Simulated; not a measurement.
System: 1T (CdI2-type) TiTe₂. Method: HSE06-D3(BJ) (PAW).

Rigid layers of the crystal as relaxed at this level are moved apart or together:

```tsv
run	k mesh	layer repeat (Å)	energy against free layers (meV/Å²)	gap on the mesh (eV)
1	12×12×6	6.3	-54.73	0.000
2	12×12×6	6.5	-52.58	0.000
3	12×12×6	6.9	-45.18	0.000
4	12×12×6	7.5	-32.31	0.000
5	12×12×4	9.5	-7.96	0.000
```

The lowest energy of these points lies at a layer repeat of 6.30 Å, the shortest one run, so the points don't bracket the minimum, which may lie at a shorter repeat.

Spin–orbit coupling is not included.

Note: exact exchange on metals is sensitive to the k mesh and can open a false gap. Note: the run warned that the count of filled bands differs between k points.
